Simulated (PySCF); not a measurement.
# One shape, several levels: C4H10S (1-butanethiol)

We compute a comparison of 4 runs (B3LYP/STO-3G, BLYP/STO-3G, B3LYP/6-31G*, BLYP/pcseg-1) of C4H10S (1-butanethiol). 

Program for the calculation: PySCF 2.14.0.

**1. The system as given**

C4H10S: 15 atoms, total charge 0, spin state singlet. SMILES: `CCCCS`. The shape is that of a PBE0-D4/def2-TZVP optimisation. This is one conformer, not always the lowest.

Bond lengths: C1–C2 1.519 Å, C2–C3 1.521 Å, C3–C4 1.516 Å, C4–S5 1.811 Å, C1–H6 1.093 Å, C1–H7 1.092 Å, C1–H8 1.093 Å, C2–H9 1.096 Å, C2–H10 1.096 Å, C3–H11 1.096 Å, C3–H12 1.095 Å, C4–H13 1.094 Å, C4–H14 1.093 Å, S5–H15 1.343 Å. Some angles: C1–C2–C3 112.7°, C2–C3–C4 112.6°, C3–C4–S5 114.4°, C1–C2–H9 109.7°, C1–C2–H10 109.7°, C3–C2–H9 109.4°, C3–C2–H10 109.2°, C2–C1–H6 111.1°, C2–C1–H7 111.5°, C2–C1–H8 111.1°.

**2. Energy and gradient at B3LYP/STO-3G (run 1)**

start.xyz

```xyz
15

C     -2.177500     0.034500     0.146000
C     -0.850100     0.015500    -0.592000
C      0.344200     0.092700     0.347100
C      1.667600     0.064700    -0.391700
S      3.123200     0.226900     0.673800
H     -2.257200    -0.810900     0.834800
H     -3.021300    -0.019300    -0.545300
H     -2.287200     0.949500     0.734500
H     -0.777800    -0.895400    -1.197500
H     -0.808900     0.852900    -1.298100
H      0.307500    -0.744500     1.054000
H      0.289500     1.004100     0.951200
H      1.740500     0.912500    -1.078900
H      1.763200    -0.840700    -0.995600
H      2.922200    -0.893000     1.387000
```

calc.py

```python
# CCCCS
from pyscf import gto, dft

mol = gto.M(
    atom='start.xyz',
    basis='sto-3g',
    charge=0,
    spin=0,
    verbose=4,
    max_memory=1860,
)

ks = dft.RKS(mol)
ks.xc = 'b3lyp'
ks.grids.level = 5
ks.conv_tol = 1e-10
ks.kernel()
if not ks.converged:
    ks = ks.newton().run(ks.mo_coeff, ks.mo_occ)

e_final = ks.e_tot
print('E(%s) = %.9f' % ('B3LYP', e_final))
grad = ks.nuc_grad_method().kernel()
dip = ks.dip_moment()
pop, q = ks.mulliken_pop()
```

Run with:

```console
$ OMP_NUM_THREADS=1 python calc.py
```

Log:

```text
PySCF version 2.14.0

[... 79 lines left out ...]
converged SCF energy = -550.348493377457
[... 13 lines left out ...]
Dipole moment(X, Y, Z, Debye): -0.77846, -0.58509, -0.12391
[... 55 lines left out ...]
charge of   14H =     -0.02847
```

Run time: 35 s. Hardware: 1 thread of Intel Xeon at 2.50GHz (Skylake/Cascade Lake), shared host; peak memory 0.45 GiB.

**3. Energy and gradient at BLYP/STO-3G (run 2)**

run.py

```python
import pyscf.grad
from pyscf import gto, dft

molecule = gto.Mole()
molecule.atom = '''
C     -4.114879     0.065196     0.275900
C     -1.606456     0.029291    -1.118718
C      0.650444     0.175178     0.655924
C      3.151307     0.122265    -0.740206
S      5.901993     0.428779     1.273297
H     -4.265490    -1.532379     1.577543
H     -5.709430    -0.036472    -1.030468
H     -4.322182     1.794295     1.388004
H     -1.469829    -1.692061    -2.262947
H     -1.528599     1.611747    -2.453053
H      0.581091    -1.406901     1.991771
H      0.547076     1.897474     1.797507
H      3.289068     1.724375    -2.038826
H      3.331965    -1.588693    -1.881411
H      5.522158    -1.687525     2.621050
'''
molecule.max_memory = 1860
molecule.basis = 'sto-3g'
molecule.spin = 0
molecule.verbose = 4
molecule.unit = 'bohr'
molecule.charge = 0
molecule.build()

mf = dft.RKS(molecule)
mf.xc = 'blyp'
mf.conv_tol = 1e-10
mf.grids.level = 5
mf.kernel()
if not mf.converged:
    mf = mf.newton().run(mf.mo_coeff, mf.mo_occ)

e_tot = mf.e_tot
print('E(%s) = %.9f' % ('BLYP', e_tot))
grad = mf.Gradients().kernel()
dip = mf.dip_moment()
pop, q = mf.mulliken_pop()
```

Run with:

```console
$ OMP_NUM_THREADS=1 python run.py
```

Log:

```text
PySCF version 2.14.0

[... 83 lines left out ...]
converged SCF energy = -550.165901787685
[... 13 lines left out ...]
Dipole moment(X, Y, Z, Debye): -0.72165, -0.55201, -0.11263
[... 55 lines left out ...]
charge of   14H =     -0.02966
```

Run time: 35 s. Hardware: 1 thread of Intel Xeon at 2.50GHz (Skylake/Cascade Lake), shared host; peak memory 0.45 GiB.

Run 3 isn't shown in full; the table further down has it.

**4. Energy and gradient at BLYP/pcseg-1 (run 4)**

calc.py

```python
from pyscf import gto, dft

molecule = gto.M(
    atom='''
C   -2.177500   0.034500   0.146000
C   -0.850100   0.015500  -0.592000
C    0.344200   0.092700   0.347100
C    1.667600   0.064700  -0.391700
S    3.123200   0.226900   0.673800
H   -2.257200  -0.810900   0.834800
H   -3.021300  -0.019300  -0.545300
H   -2.287200   0.949500   0.734500
H   -0.777800  -0.895400  -1.197500
H   -0.808900   0.852900  -1.298100
H    0.307500  -0.744500   1.054000
H    0.289500   1.004100   0.951200
H    1.740500   0.912500  -1.078900
H    1.763200  -0.840700  -0.995600
H    2.922200  -0.893000   1.387000
''',
    verbose=3,
    max_memory=1860,
    charge=0,
    basis='pcseg-1',
)

mf = dft.RKS(molecule, xc='blyp')
mf.grids.level = 5
mf.conv_tol = 1e-10
mf.kernel()
if not mf.converged:
    mf = mf.newton().run(mf.mo_coeff, mf.mo_occ)

energy = mf.e_tot
print('E(%s) = %.9f' % ('BLYP', energy))
grad = mf.nuc_grad_method().kernel()
mf.analyze()
```

Run with:

```console
$ OMP_NUM_THREADS=1 python calc.py
```

Log:

```text
converged SCF energy = -556.483332010036
[... 28 lines left out ...]
MO #19  energy= -0.336931672810303 occ= 2
[... 20 lines left out ...]
MO #40  energy= 0.257330207460372  occ= 0
[... 20 lines left out ...]
MO #61  energy= 0.615791885449657  occ= 0
[... 20 lines left out ...]
MO #82  energy= 1.66259879470605   occ= 0
[... 20 lines left out ...]
MO #103 energy= 2.25192572705688   occ= 0
[... 20 lines left out ...]
MO #124 energy= 3.29082048179071   occ= 0
[... 16 lines left out ...]
Dipole moment(X, Y, Z, Debye): -1.58051, -0.80527, -0.45683
```

Run time: 2.4 min. Hardware: 1 thread of Intel Xeon at 2.50GHz (Skylake/Cascade Lake), shared host; peak memory 1.3 GiB.

**5. All runs side by side**

```csv
run,level,Cartesian functions,energy (Eh),dipole moment (D),HOMO energy (eV),LUMO energy (eV),wall time
1,B3LYP/STO-3G,no,-550.348493,0.98,-3.08,6.56,35 s
2,BLYP/STO-3G,no,-550.165902,0.92,-1.67,5.59,35 s
3,B3LYP/6-31G* (Cartesian functions),yes,-556.640599,1.91,-6.33,0.89,1.7 min
4,BLYP/pcseg-1,no,-556.483332,1.83,-5.34,-0.22,2.4 min
```

**6. Outcome**

| quantity | value |
| --- | --- |
| run 4: total energy | -556.48333 Eh |
| run 4: dipole moment | 1.83 D |
| run 4: HOMO energy | -5.34 eV |
| run 4: LUMO energy | -0.22 eV |
| run 4: HOMO–LUMO gap | 5.12 eV |
| run 4: largest force on an atom | 1.171 eV/Å |

In words: The dipole moment (its size) runs from 0.92 D (BLYP/STO-3G) to 1.91 D (B3LYP/6-31G*). The two ends differ in method and basis. The HOMO–LUMO gap runs from 5.12 eV (BLYP/pcseg-1) to 9.64 eV (B3LYP/STO-3G). Totals of different functionals can't be ranked against each other. In runs 1, 2 the basis is minimal, so the values are rough. All runs together took 5.3 min, the longest 2.4 min.
